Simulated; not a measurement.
A made-up structure of C₃HO (charge -1), closed shell:

```xyz
5
angstrom
C 0.0110 1.6087 -0.3236
C 0.0537 0.1397 -0.0062
C 0.4065 -1.1745 0.4088
O 0.6209 -2.4626 0.7608
H -1.0920 1.8888 -0.8398
```

It is relaxed with PBE-D4/def2-SVPD and then PBE0-D4/def2-TZVPD. Atoms count as bonded within 1.22 times the sum of their covalent radii (H–H: 0.88 Å). The end point is not checked to be a true minimum.

(1) Does its bonding change? (A judgement: the text doesn't fix the answer.)

Answers

(1) By the calculation: No: no bond forms or breaks.

Where it ends: The first stage lowers the energy by 1.58 eV in 9 steps. It ends as C₃HO ([CH][C][C][O]), total charge -1:
```xyz
5
angstrom
C 0.0098 1.4362 -0.2891
C 0.0479 0.1248 -0.0050
C 0.3629 -1.0486 0.3649
O 0.5544 -2.1987 0.6791
H -0.9750 1.6863 -0.7499
```

Labels in which every atom is bracketed show which atoms are joined, not bond orders.

For scale, one of the runs: PBE0-D4/def2-TZVPD relaxation, 160 basis functions, launched by `dft run in.yaml --threads 2 --pin off --events-out ev --progress --plain --max-ram 4352MiB`. Hardware: 2 CPU threads of an Arm Neoverse V1, shared host. Wall time about 25 s.
